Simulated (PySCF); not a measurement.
Simulated C 1s region for cyclopropylacetonitrile, `N#CCC1CC1`, binding energy against the vacuum level.

Every computed line was given a Gaussian of 0.7 eV full width at half maximum and an area set by the number of equivalent atoms; the highest printed point is 100. Method used: delta-SCF UKS SCAN, pcX-2 on the ionised atom, pcseg-1 elsewhere, spin-free X2C (PySCF 2.14.0).

binding energy (eV), intensity and a bar:
```
    290.1          0 
    290.2          1 
    290.3          2 #
    290.4          5 #
    290.5         10 ###
    290.6         19 ######
    290.7         32 ##########
    290.8         49 ###############
    290.9         68 ####################
    291.0         86 ##########################
    291.1         97 #############################
    291.2        100 ##############################
    291.3         94 ############################
    291.4         80 ########################
    291.5         63 ###################
    291.6         48 ##############
    291.7         37 ###########
    291.8         34 ##########
    291.9         37 ###########
    292.0         46 ##############
    292.1         57 #################
    292.2         66 ####################
    292.3         70 #####################
    292.4         66 ####################
    292.5         57 #################
    292.6         44 #############
    292.7         31 #########
    292.8         19 ######
    292.9         11 ###
    293.0          6 ##
    293.1          3 #
    293.2          1 
    293.3          0 
    293.4          0
```

Q: Count the maxima, the lines and the sites behind this envelope.

A: The curve has 2 maxima (at 291.2 and 292.3 eV). Under it lie 4 lines from 4 inequivalent carbon sites. At this width some lines have no maximum of their own.

Q: Decompose the envelope and assign each component. Numbering: `[N:1]#[C:2][CH2:3][CH:4]1[CH2:5][CH2:6]1`.

A: 
```
position (eV)  relative area  line  atoms                   environment
       291.10              2  C 1s  C5/C6    three-membered-ring carbon
       291.35              1  C 1s     C4    three-membered-ring carbon
       292.23              1  C 1s     C2                nitrile carbon
       292.39              1  C 1s     C3  sp3 carbon next to a nitrile
```

Q: What are the centre and the root-mean-square width of the whole band?

A: The area-weighted mean of the lines is 291.64 eV. Their own spread about it is 0.56 eV (rms) and each Gaussian has σ = 0.7/2.355 = 0.30 eV; the variances add, which gives 0.63 eV.

The listed C 1s values span 1.29 eV, from C5/C6 (bonded to 2 C and 2 H) to C3 (bonded to 2 C and 2 H). Summing the Pauling electronegativity differences to the bonded atoms, each weighted by its formal bond order, gives -0.70 for the lowest site and -0.70 for the highest; the largest sum, +1.47, belongs to C2, 0.16 eV below the top.

No satellites, vibrations or lifetime broadening are included. One atom of each set of topologically equivalent atoms was ionised and stands for the set; in this conformer not all members are related by symmetry, and their own values weren't computed. The structure is a single PBE0-D3(BJ)/def2-SVP conformer in the gas phase; no vibrational or solvent corrections.

Conformer computed: `[N:1]#[C:2][CH2:3][CH:4]1[CH2:5][CH2:6]1`: C2–C3–C4–C5 154°.

Cost: the PySCF run behind this (13 atoms in its input) took 23 s of wall time on one thread of Intel Xeon 6975P-C, with a peak memory of 0.56 GiB. The host was shared with other jobs, which can slow a run.
